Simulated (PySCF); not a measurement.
Job for PySCF: U-HF/6-31G* on LiF, a point of a bond scan (R = 2.108 Å).

```python
from pyscf import gto, scf, dft, mp
from pyscf.data.elements import chemcore

mol = gto.M(
    atom='''
    Li   -0.00000000   -0.00000000   -1.17123669
    F     0.00000000    0.00000000    0.93698935
    ''',
    basis='6-31g*',
    cart=True,
    charge=0, spin=0, verbose=3, max_memory=1800)
mf = scf.UHF(mol)
mf.conv_tol = 1e-8
mf.max_cycle = 100
mf.init_guess_breaksym = True
mf.kernel()
if not mf.converged:
    mf = mf.newton().run(mf.mo_coeff, mf.mo_occ)
for _ in range(4):
    mo, _, stable, _ = mf.stability(return_status=True)
    if stable:
        break
    mf.kernel(mf.make_rdm1(mo, mf.mo_occ))
```

Output:

```
converged SCF energy = -106.886198947118  <S^2> = 3.4407144e-11  2S+1 = 1
<class 'pyscf.scf.uhf.UHF'> wavefunction is stable in the internal stability analysis
```

The calculation finished and met its thresholds.

Cost: around 1.0 core-seconds (rough).
